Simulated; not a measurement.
## HgI₂ (Cmc2₁, No. 36)

All values below come from r²SCAN+rVV10 (plane waves, PAW).

Run with plane-wave cutoff 500 eV, 10×10×4 k mesh (along the axes of the cell as run), Fermi–Dirac smearing 0.05 eV, scalar-relativistic PAW data made under PBE.

Cell (relaxed at this level):

Space group Cmc2₁ (No. 36); a = 4.604 Å, b = 7.437 Å, c = 13.765 Å, α = β = γ = 90.00°

```csv
atom,site,symmetry,x,y,z
Hg,4a,m..,0.0000,0.3464,0.4989
I,4a,m..,0.0000,0.6052,0.3655
I,4a,m..,0.0000,0.0875,0.6324
```
(The calculation used a cell of 6 atoms; values per cell refer to that cell.)

| Quantity | Result |
|---|---|
| band gap | 2.08 eV (on the SCF k mesh) |

Spin–orbit coupling is not included; with these elements it can move the gap by several tenths of an eV or more.

Static lattice: no zero-point or thermal effects.

The result took around 40 core-minutes (rough).

The program is a code for electronic structure.
